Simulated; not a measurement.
The first iterations of a band of AlH₈NSi (11 atoms, charge 0, multiplicity 1).

Theory: RKS B3LYP-D4/6-31G*.

```json
{"movable images": "9", "climbing image": "yes", "spring": "5.0 eV/Å²", "optimiser": "quadratic models (default)", "start path": "through a guess of the saddle point", "force threshold": "0.03 eV/Å", "iteration limit": "60", "end points": "relaxed"}
```

Initial state:

```xyz
11
Properties=species:S:1:pos:R:3
Al 0.109 -0.253 0.016
H -0.160 1.023 0.948
H 1.642 -0.601 -0.316
H -0.983 -0.612 -1.103
N -0.273 -1.780 1.403
H -0.819 -2.492 0.915
Si 1.248 -2.457 2.116
H 1.897 -3.244 1.049
H 2.060 -1.317 2.583
H 0.893 -3.338 3.260
H -0.890 -1.378 2.112
```

Final state:

```xyz
11
Properties=species:S:1:pos:R:3
Al 0.447 -0.805 -0.538
H -1.464 0.449 2.776
H 1.842 -0.063 -0.600
H -0.761 -0.549 -1.532
N 0.203 -2.036 0.748
H -0.706 -2.496 0.756
Si 1.313 -2.596 1.971
H 1.653 -4.041 1.815
H 2.557 -1.794 1.841
H 0.763 -2.426 3.348
H -1.123 -0.093 2.399
```

| iteration | highest image above the first end (eV) | largest band force component (eV/Å) |
| --- | --- | --- |
| 1 | 3.627 | 4.586 |
| 2 | 2.226 | 2.588 |
| 3 | 1.656 | 3.039 |
| 4 | 1.452 | 0.777 |
| 5 | 1.588 | 2.397 |
| 6 | 1.450 | 0.741 |
| 7 | 1.380 | 0.443 |

Question: Does the band converge within its limit, and where does its top end?

Answer: The forces met the threshold. It ended after 21 iterations with the highest image 1.277 eV above the first end. A vibrational analysis at the climbing image gives one clearly imaginary mode, 1393i cm⁻¹: a first-order saddle point. The orbitals stay closed-shell, which can raise the energy where a bond breaks towards radicals; this wasn't checked here.

Time of the run: 10 min on 1 thread of Arm Neoverse V1, with other jobs on the host, peak memory 0.14 GiB.
